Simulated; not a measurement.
The input, for the program:

```yaml
crystal:
  periodic: [false, false, false]
  atoms:
    - {symbol: Nb, position_ang: [0.000000, 0.000000, 0.000000]}
    - {symbol: S, position_ang: [0.000000, 0.000000, 2.381000]}
basis:
  gaussian: {orbitals: def2-TZVPP}
magnetization: {spin_polarized: false, initial_magnetization: 3}
correlation: {method: sc_nevpt2, electrons: outside_noble_gas, active_space: {window: {electrons: 11, orbitals: 10}, shells: [{species: Nb, l: s, shell: 5}, {species: Nb, l: d, shell: 4}, {species: S, l: s, shell: 3}, {species: S, l: p, shell: 3}]}}
```

```sh
$ dft run in.yaml --threads 2 --pin off --events-out ev --progress --plain --max-ram 15360MiB --backend cuda --devices 0, --max-vram 18GiB
```

Output:

```
1159 factors; integrals over basis functions are off by at most 1.8e-7 eV
mean field evaluation 1: about -12346.3399 eV, gradient 2.9e1 eV
mean field evaluation 2: about -12346.4713 eV, gradient 3.0e1 eV
mean field evaluation 4: about -12350.4444 eV, gradient 8.4e0 eV
mean field evaluation 8: about -12350.8374 eV, gradient 7.1e-1 eV
mean field evaluation 16: about -12350.8752 eV, gradient 5.4e-6 eV
mean field evaluation 32: about -12350.8782 eV, gradient 2.8e-6 eV
mean field evaluation 64: about -12349.0447 eV, gradient 1.9e-6 eV
mean field evaluation 96: about -12350.3950 eV, gradient 1.4e-1 eV
mean field evaluation 128: about -12350.8352 eV, gradient 4.2e-1 eV
mean field evaluation 160: about -12346.9148 eV, gradient 1.7e1 eV
mean field evaluation 192: about -12350.8706 eV, gradient 7.2e-1 eV
mean field evaluation 224: about -12350.8743 eV, gradient 1.8e-1 eV
mean field evaluation 256: about -12347.3614 eV, gradient 1.5e1 eV
mean field evaluation 288: about -12349.0621 eV, gradient 3.0e0 eV
mean field evaluation 320: about -12349.0422 eV, gradient 7.7e-2 eV
mean field evaluation 352: about -12349.2967 eV, gradient 1.6e-2 eV
mean field evaluation 384: about -12350.8771 eV, gradient 1.2e-1 eV
mean field evaluation 416: about -12350.8782 eV, gradient 3.4e-6 eV
mean field -12350.87819070 eV, -453.8864017822 hartree, gradient 3.4e-6 eV, S^2 3.750000; 22 other end points of the search recorded, 0 dependent functions left out
reference -12350.87819070 eV, -453.8864017822 hartree; 16, 13 occupied and 82, 85 virtual orbitals, 1159 factors
state -12353.28665870 eV, -453.9749113488 hartree
state -12353.28665870 eV, -453.9749113488 hartree; corrected -12358.22515129 eV, -454.1563976040 hartree
Total energy: -12358.22515129 eV, -454.1563976040 hartree
Checks for a lower state left out: starts, orbital_swaps
```

Natural occupations: 1.9976 1.9342 1.9062 1.9062 0.9995 0.9983 0.9983 0.0967 0.0967 0.0664.

Ran on 2 threads of AMD EPYC 7R13 with a shared H100 80 GB, shared host: 12 s wall, 0.81 GiB peak host memory.
